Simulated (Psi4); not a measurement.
**CH5NSi (SMILES C[Si]N) at HSE06/def2-SVPD**

What is the energy change on altering one bond length of CH5NSi at HSE06/def2-SVPD? 

The results are computed with Psi4 1.11.

2 further runs of the same task are left out: 2 set aside as unsound or not needed.

### Step 1. The system as given

CH5NSi has 8 atoms, charge 0, and is taken as a singlet. SMILES: `C[Si]N`. The shape is that of a PBE0-D4/def2-TZVP optimisation. This is one conformer, not always the lowest.

Bond lengths: C1–Si2 1.904 Å, Si2–N3 1.709 Å, C1–H4 1.094 Å, C1–H5 1.094 Å, C1–H6 1.098 Å, N3–H7 1.008 Å, N3–H8 1.010 Å. Angles: C1–Si2–N3 98.7°, Si2–C1–H4 115.0°, Si2–C1–H5 110.7°, Si2–C1–H6 107.9°, Si2–N3–H7 121.7°, Si2–N3–H8 126.1°, H4–C1–H5 108.8°, H4–C1–H6 108.0°, H5–C1–H6 106.1°, H7–N3–H8 112.1°.

### Step 2. A single-point energy at HSE06/def2-SVPD

File calc.dat:

```
memory 1600 mb

molecule mol {
  0 1
  C     -0.660000     0.824700    -0.552100
  Si     0.963800     0.653800     0.427700
  N      0.932200    -1.034400     0.690700
  H     -1.026400    -0.101800    -1.004300
  H     -0.562500     1.583400    -1.334100
  H     -1.431400     1.195000     0.135900
  H      1.651200    -1.501900     1.220100
  H      0.225200    -1.675700     0.360300
  symmetry c1
}

set basis def2-SVPD
set puream true
set e_convergence 1e-09
set d_convergence 1e-08
set scf_type pk
set dft_radial_points 99
set dft_spherical_points 590

result = energy("hse06")
```

Command:

```sh
$ psi4 -n 1 calc.dat calc.out
```

calc.out:

```text
[...]
  Running in c1 symmetry.
[...]
  Nuclear repulsion =  100.369090567137675
[...]
  Multiplicity = 1
[...]
  Nalpha       = 16
  Nbeta        = 16
[...]
    Number of basis functions: 104
[...]
   @RKS iter   1:  -384.57090089491965   -1.59474e-01   8.90915e-03 ADIIS/DIIS
[...]
   @RKS iter  12:  -384.98713955488523   -4.94538e-12   3.89074e-09 DIIS
[...]
    Orbital Energies [Eh]
    ---------------------
    Doubly Occupied:
       1A    -66.227569     2A    -14.377245     3A    -10.197177
       4A     -5.306245     5A     -3.646649     6A     -3.642487
       7A     -3.638440     8A     -0.858200     9A     -0.688902
      10A     -0.505203    11A     -0.500841    12A     -0.400300
      13A     -0.395290    14A     -0.338383    15A     -0.292662
      16A     -0.207932
[...]
  @RKS Final Energy:  -384.98713955488523
   => Energetics <=
    Nuclear Repulsion Energy =            100.3690905671376754
    One-Electron Energy =                -728.9921079687928795
    Two-Electron Energy =                 270.5192352518816961
    DFT Exchange-Correlation Energy =     -26.8833574051116493
    Empirical Dispersion Energy =           0.0000000000000000
    VV10 Nonlocal Energy =                  0.0000000000000000
    Total Energy =                       -384.9871395548852320
[...]
 Multipole Moments:
 ------------------------------------------------------------------------------------
     Multipole            Electronic (a.u.)      Nuclear  (a.u.)        Total (a.u.)
 ------------------------------------------------------------------------------------
 L = 1.  Multiply by 2.5417464519 to convert [e a0] to [Debye]
 Dipole X            :          3.1822192           -3.5216502           -0.3394311
 Dipole Y            :          0.7915686           -1.5048370           -0.7132684
 Dipole Z            :          1.6497565           -1.7229946           -0.0732381
 Magnitude           :                                                    0.7933026
[...]
```

Run time: 73 s. Hardware: 1 thread of AMD EPYC 7R43 (Zen 3), shared host; peak memory 0.81 GiB.

### Step 3. The distorted shape: energy and gradient at HSE06/def2-SVPD

File calc.in:

```
memory 1.6 GB

molecule mol {
  0 1
  C     -1.30249562     1.12832712    -0.59997860
  Si     1.76604166     0.80537293     1.25157506
  N      1.70632631    -2.38486272     1.74857303
  H     -1.99489127    -0.62250413    -1.45451275
  H     -1.06297095     2.99219235    -2.52108362
  H     -2.76023035     1.82809271     0.70015298
  H      3.06503940    -3.26830968     2.74899404
  H      0.37028994    -3.59674408     1.12420752
  units au
  symmetry c1
}

set {
  basis                def2-SVPD
  puream               true
  e_convergence        1e-09
  d_convergence        1e-08
  scf_type             pk
  dft_radial_points    99
  dft_spherical_points 590
}

energy_value, wavefunction = gradient("hse06", return_wfn=True)
oeprop(wavefunction, "LOWDIN_CHARGES", "MULLIKEN_CHARGES", "WIBERG_LOWDIN_INDICES", title="HSE06")
print_variables()
```

Command:

```sh
$ psi4 calc.in calc.out -n 1
```

calc.out, cut to the lines that bear on the results:

```text
[...]
  Running in c1 symmetry.
[...]
  Nuclear repulsion =   99.268513075078687
[...]
  Multiplicity = 1
[...]
  Nalpha       = 16
  Nbeta        = 16
[...]
    Number of basis functions: 104
[...]
   @RKS iter   1:  -384.52866901102107   -2.14856e-01   8.84824e-03 ADIIS/DIIS
[...]
   @RKS iter  12:  -384.95117748034534   -3.80851e-12   4.48974e-09 DIIS
[...]
  @RKS Final Energy:  -384.95117748034534
   => Energetics <=
    Nuclear Repulsion Energy =             99.2685130750786868
    One-Electron Energy =                -726.7715592970307625
    Two-Electron Energy =                 269.3660221633762148
    DFT Exchange-Correlation Energy =     -26.8141534217694186
    Empirical Dispersion Energy =           0.0000000000000000
    VV10 Nonlocal Energy =                  0.0000000000000000
    Total Energy =                       -384.9511774803453363
[...]
 Multipole Moments:
 ------------------------------------------------------------------------------------
     Multipole            Electronic (a.u.)      Nuclear  (a.u.)        Total (a.u.)
 ------------------------------------------------------------------------------------
 L = 1.  Multiply by 2.5417464519 to convert [e a0] to [Debye]
 Dipole X            :          3.1631599           -3.4965791           -0.3334191
 Dipole Y            :          0.5345322           -1.3097471           -0.7752150
 Dipole Z            :          1.9073835           -1.9240756           -0.0166921
 Magnitude           :                                                    0.8440410
[...]
  -Total Gradient:
     Atom            X                  Y                   Z
    ------   -----------------  -----------------  -----------------
       1       -0.011091342113    -0.055286648711     0.055529395018
       2       -0.005195837347    -0.013787958031     0.001198778834
       3        0.001177849648     0.005912178195    -0.000027240220
       4        0.002141758627     0.001817205219     0.006438766925
       5        0.008824973886     0.061803960969    -0.063579548304
       6        0.003814716158    -0.005660559053     0.000976990529
       7       -0.002421604916     0.001726732025    -0.002094486930
       8        0.002729805423     0.003472542131     0.001554071703
[...]
  Mulliken Charges: (a.u.)
   Center  Symbol    Alpha    Beta     Spin     Total
       1     C     3.20103  3.20103  0.00000 -0.40207
[...]
```

It took 1.8 min on 1 thread of AMD EPYC 7R43 (Zen 3), shared host; peak memory 0.8 GiB.

### Step 4. Summary of results

Level: HSE06/def2-SVPD.

| quantity | value |
| --- | --- |
| first shape: total energy | -384.98714 Eh |
| first shape: dipole moment | 2.02 D |
| first shape: HOMO energy | -5.66 eV |
| first shape: LUMO energy | -1.48 eV |
| first shape: HOMO–LUMO gap | 4.18 eV |
| distorted shape: total energy | -384.95118 Eh |
| distorted shape: dipole moment | 2.15 D |
| distorted shape: HOMO energy | -5.70 eV |
| distorted shape: LUMO energy | -1.53 eV |
| distorted shape: HOMO–LUMO gap | 4.18 eV |
| distorted shape: largest force on an atom | 4.582 eV/Å |
| energy change with the C1–H5 bond stretched from 1.094 to 1.422 Å | 0.979 eV |

**Reading.** With the C1–H5 bond stretched from 1.094 to 1.422 Å the energy rises by 0.98 eV (22.6 kcal/mol). The first shape isn't relaxed at this level, so the change isn't measured from a minimum. Mulliken charges (distorted shape) run from -0.40 on C1 to +0.32 on H5; in a basis this large or diffuse they mean little.
